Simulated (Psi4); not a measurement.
# A workflow on BNH2Cl (SMILES N[B]Cl)

We compute a geometry optimisation (UBP86/def2-SVP), then the harmonic vibrations of BNH2Cl. 

The calculation is run with Psi4 1.11.

### Step 1. The structure to begin with

BNH2Cl: 5 atoms, total charge 0, spin state doublet. SMILES: `N[B]Cl`. The shape is that of a PBE0-D4/def2-TZVP optimisation. This is one conformer, not always the lowest. The run starts from this shape.

Bond lengths: N1–B2 1.376 Å, B2–Cl3 1.746 Å, N1–H4 1.005 Å, N1–H5 1.010 Å. Angles: N1–B2–Cl3 124.3°, B2–N1–H4 122.3°, B2–N1–H5 123.4°, H4–N1–H5 114.3°.

### Step 2. A structure relaxation at UBP86/def2-SVP (density fitting) (run 1)

input.dat reads:

```
memory 1600 mb

molecule system {
  0 2
  N     -0.63116853     0.77875614    -0.48509270
  B     -0.18594905    -1.02914485     1.33112308
  Cl     2.53828013    -2.88410001     1.48267912
  H     -2.22364073     1.81394811    -0.51608420
  H      0.59677551     1.18126780    -1.89085996
  units bohr
}

set {
  reference    uks
  geom_maxiter 60
}

optimize('bp86/def2-SVP')
```

Run with:

```sh
psi4 -n 1 input.dat output.dat
```

output.dat:

```text
[...]
  Running in c1 symmetry.
[...]
  Nuclear repulsion =   77.618076106379149
[...]
  Multiplicity = 2
[...]
  Nalpha       = 16
  Nbeta        = 15
[...]
    Number of basis functions: 56
[...]
   @DF-UKS iter   1:  -540.51992655411857    7.56101e-02   1.50772e-02 DIIS/ADIIS
[...]
   @DF-UKS iter   8:  -540.85434103046896   -5.68434e-13   2.30386e-09 DIIS
[...]
   @S^2 Observed:                7.532248060E-01
[...]
    Orbital Energies [Eh]
    ---------------------
    Alpha Occupied:
       1A   -100.693764     2A    -14.036474     3A     -9.178390
       4A     -7.006300     5A     -6.999624     6A     -6.998990
       7A     -6.580976     8A     -0.801861     9A     -0.749479
      10A     -0.479927    11A     -0.475814    12A     -0.383182
      13A     -0.314131    14A     -0.292638    15A     -0.259091
      16A     -0.164734
    Alpha Virtual:
      17A     -0.027068    18A      0.029113    19A      0.062413
      20A      0.117764    21A      0.166617    22A      0.190198
      23A      0.269096    24A      0.272593    25A      0.405727
[...]
  @DF-UKS Final Energy:  -540.85434103046896
   => Energetics <=
    Nuclear Repulsion Energy =             76.6857054252203341
    One-Electron Energy =                -896.0165041259156169
    Two-Electron Energy =                 318.4570178601582029
    DFT Exchange-Correlation Energy =     -39.9805601899318788
    Empirical Dispersion Energy =           0.0000000000000000
    VV10 Nonlocal Energy =                  0.0000000000000000
    Total Energy =                       -540.8543410304689587
[...]
 Multipole Moments:
 ------------------------------------------------------------------------------------
     Multipole            Electronic (a.u.)      Nuclear  (a.u.)        Total (a.u.)
 ------------------------------------------------------------------------------------
 L = 1.  Multiply by 2.5417464519 to convert [e a0] to [Debye]
 Dipole X            :          1.7271193           -1.9685896           -0.2414703
 Dipole Y            :         -2.6654901            3.4506179            0.7851278
 Dipole Z            :          1.8694204           -2.6217572           -0.7523368
 Magnitude           :                                                    1.1138870
[...]
  -Total Gradient:
     Atom            X                  Y                   Z
    ------   -----------------  -----------------  -----------------
       1       -0.000044642316     0.000019806921     0.000010980759
       2        0.000018653907     0.000000075658    -0.000014389789
       3       -0.000012359882     0.000026986150    -0.000022811240
       4        0.000002882489    -0.000002499355     0.000000476455
       5        0.000000892752     0.000022327836    -0.000027551515
[...]
    Final optimized geometry and variables:
    Molecular point group: c1
    Full point group: C1
    Geometry (in Bohr), charge = 0, multiplicity = 2:
    N           -1.879847297250     2.390391349994    -1.426706476296
    B           -1.432048660032     0.564725953159     0.408446641463
    CL           1.322917233589    -1.315234103441     0.567226587699
    H           -3.498108459523     3.442570291179    -1.457992279933
    H           -0.640899710922     2.810658163641    -2.861904797728
    Psi4 run time: 0:00:17.61
[...]
```

On the terminal:

```text
Optimizer: Optimization complete!
```

Wall time 19 s (1 thread of Intel Xeon Platinum 8259CL at 2.50GHz (Skylake/Cascade Lake), shared host); peak memory 0.4 GiB.

Steps, from the record of the run:

| step | energy from the first frame kept (eV) | largest force (eV/Å) |
| --- | --- | --- |
| 0 | 0.0000 | 0.7620 |
| 1 | -0.0221 | 0.1245 |
| 2 | -0.0224 | 0.0438 |
| 3 | -0.0224 | 0.0026 |

After the run. Bond lengths: N1–B2 1.390 Å, B2–Cl3 1.767 Å, N1–H4 1.022 Å, N1–H5 1.028 Å. Angles: N1–B2–Cl3 124.4°, B2–N1–H4 122.2°, B2–N1–H5 123.9°, H4–N1–H5 113.9°.

### Step 3. Vibrational wavenumbers at UBP86/def2-SVP (density fitting) (run 2)

calc.inp reads:

```
memory 1.6 GB

molecule {
  0 2
  N     -0.65017728     0.80546930    -0.50272762
  B     -0.20237833    -1.02019510     1.33242510
  Cl     2.55258725    -2.90015512     1.49120556
  H     -2.26843858     1.85764802    -0.53401393
  H      0.58877063     1.22573684    -1.93792737
  units au
}

set {
  basis def2-SVP
  reference uks
  t 298.15
  rotational_symmetry_number 1
}

e_tot, wfn = freq("bp86", return_wfn=True)
```

Run with:

```sh
psi4 -i calc.inp -o calc.out -n 1
```

calc.out (excerpt; [...] marks lines left out):

```text
[...]
  Running in c1 symmetry.
[...]
  Nuclear repulsion =   76.685712079938014
[...]
  Multiplicity = 2
[...]
  Nalpha       = 16
  Nbeta        = 15
[...]
    Number of basis functions: 56
[...]
   @DF-UKS iter   1:  -540.53186191147734    2.82019e-02   1.48134e-02 ADIIS/DIIS
[...]
   @DF-UKS iter  13:  -540.85433924684685   -5.68434e-13   6.84709e-09 DIIS
[...]
   @S^2 Observed:                7.532274892E-01
[...]
  @DF-UKS Final Energy:  -540.85433924684685
   => Energetics <=
    Nuclear Repulsion Energy =             76.6795809876654317
    One-Electron Energy =                -896.0056223978169783
    Two-Electron Energy =                 318.4517254361774121
    DFT Exchange-Correlation Energy =     -39.9800232728727210
    Empirical Dispersion Energy =           0.0000000000000000
    VV10 Nonlocal Energy =                  0.0000000000000000
    Total Energy =                       -540.8543392468468483
[...]
 Multipole Moments:
[...]
  -Total Gradient:
     Atom            X                  Y                   Z
    ------   -----------------  -----------------  -----------------
       1       -0.000667675877    -0.000131579467     0.000682631846
       2       -0.000090446554    -0.000014759969     0.000023846249
       3        0.000000442195     0.000051669281    -0.000025183348
       4       -0.000003328365    -0.000072946278     0.000123569161
       5        0.000726451691     0.000234473280    -0.000858166033
[...]
  ==> Harmonic Vibrational Analysis <==
[...]
  Freq [cm^-1]                 323.0811            502.1303            536.8866
[...]
  IR activ [km/mol]             1.4131             152.8376            11.5408
[...]
  Freq [cm^-1]                 681.4379            948.4415           1322.7979
[...]
  IR activ [km/mol]            32.6713             58.9954             106.0058
[...]
  Freq [cm^-1]                1517.7958           3421.0742           3569.5507
[...]
  IR activ [km/mol]            118.4459             4.0161             61.2247
[...]
  Total E_0, Enthalpy at 0 [K]                                                         -540.82512764 [Eh]
[...]
  Total H, Enthalpy at  298.15 [K]                                                     -540.82035804 [Eh]
[...]
  Total G, Gibbs energy at  298.15 [K]                                                 -540.85131807 [Eh]
[...]
```

Standard output:

```text
Warning: used thermodynamics relations inappropriate for low-frequency modes: ['323.0811' '502.1303' '536.8866']
```

It took 2.2 min on 1 thread of Intel Xeon Platinum 8259CL at 2.50GHz (Skylake/Cascade Lake), shared host; peak memory 0.39 GiB.

### Step 4. Summary of results

```
                                                                        quantity             value
                                  run 1, UBP86/def2-SVP: total energy at the end     -540.85434 Eh
                                            run 1, UBP86/def2-SVP: dipole moment            2.83 D
                       run 1, UBP86/def2-SVP: HOMO energy (highest over α and β)          -4.48 eV
                        run 1, UBP86/def2-SVP: LUMO energy (lowest over α and β)          -2.12 eV
                                                     run 1, UBP86/def2-SVP: ⟨S²⟩             0.753
                               run 2, UBP86/def2-SVP: lowest harmonic wavenumber          323 cm⁻¹
                              run 2, UBP86/def2-SVP: highest harmonic wavenumber         3570 cm⁻¹
                                        run 2, UBP86/def2-SVP: zero-point energy       76.7 kJ/mol
run 2, UBP86/def2-SVP: ideal-gas entropy at 298.15 K (symmetry number 1 as used)  65.2 cal/(mol K)
```

What this shows: The optimisation (run 1, UBP86/def2-SVP) took 4 steps and changed the energy by -0.022 eV. All 9 modes (run 2, UBP86/def2-SVP) are real, so the shape is a minimum at this level.
